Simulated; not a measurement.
Input file:

```yaml
crystal:
  periodic: [false, false, false]
  atoms:
    - {symbol: Si, position_ang: [0.000000, 0.000000, 0.697864]}
    - {symbol: C, position_ang: [0.000000, 0.000000, -1.539429]}
    - {symbol: H, position_ang: [0.000000, 1.638949, 1.748486]}
    - {symbol: H, position_ang: [0.000000, -1.638949, 1.748486]}
    - {symbol: H, position_ang: [0.000000, 1.208308, -2.299230]}
    - {symbol: H, position_ang: [0.000000, -1.208308, -2.299230]}
basis:
  gaussian: {orbitals: cc-pVDZ}
correlation: {method: fic_mrcisd_q, electrons: outside_noble_gas, active_space: {window: {electrons: 2, orbitals: 2}}}
```

```sh
$ dft run in.yaml --threads 1 --pin off --events-out ev --progress --plain --max-ram 2393MiB
```

Output:

```
494 factors; integrals over basis functions are off by at most 1.1e-3 eV
mean field evaluation 1: about -8944.4687 eV, gradient 2.0e1 eV
mean field evaluation 2: about -8944.4689 eV, gradient 2.0e1 eV
mean field evaluation 4: about -8946.1156 eV, gradient 2.7e0 eV
mean field evaluation 8: about -8946.1752 eV, gradient 2.4e-1 eV
mean field evaluation 16: about -8942.2220 eV, gradient 1.1e1 eV
mean field evaluation 32: about -8929.6025 eV, gradient 1.1e-6 eV
mean field evaluation 64: about -8946.1756 eV, gradient 3.1e-1 eV
mean field -8946.17710044 eV, -328.7659445046 hartree, gradient 4.6e-6 eV, S^2 0.000000; 7 other end points of the search recorded, 0 dependent functions left out; unrestricted orbitals would lower it
reference -8946.17710044 eV, -328.7659445046 hartree; 12, 12 occupied and 40, 40 virtual orbitals, 494 factors
state -8947.64747548 eV, -328.8199797906 hartree
contracted CI cycle   1: correlation 0.00000000 eV, 0.0000000000 hartree, residual 1.96e1 eV
contracted CI cycle   2: correlation -6.61043854 eV, -0.2429291356 hartree, residual 3.66e0 eV
contracted CI cycle   3: correlation -6.89160509 eV, -0.2532618159 hartree, residual 1.14e0 eV
contracted CI cycle   4: correlation -6.91778838 eV, -0.2542240340 hartree, residual 3.32e-1 eV
contracted CI cycle   5: correlation -6.92008137 eV, -0.2543082998 hartree, residual 9.01e-2 eV
contracted CI cycle   6: correlation -6.92028948 eV, -0.2543159476 hartree, residual 3.55e-2 eV
contracted CI cycle   7: correlation -6.92032717 eV, -0.2543173328 hartree, residual 1.50e-2 eV
contracted CI cycle   8: correlation -6.92033258 eV, -0.2543175314 hartree, residual 5.23e-3 eV
contracted CI cycle   9: correlation -6.92033324 eV, -0.2543175559 hartree, residual 2.08e-3 eV
contracted CI cycle  10: correlation -6.92033335 eV, -0.2543175598 hartree, residual 7.88e-4 eV
state -8947.64747548 eV, -328.8199797906 hartree; corrected -8955.69673869 eV, -329.1157847574 hartree
Total energy: -8955.69673869 eV, -329.1157847574 hartree
```

Natural occupations: 1.6475 0.3525.

Ran on 1 thread of Arm Neoverse V1, shared host: 2 s wall, 0.1 GiB peak host memory.
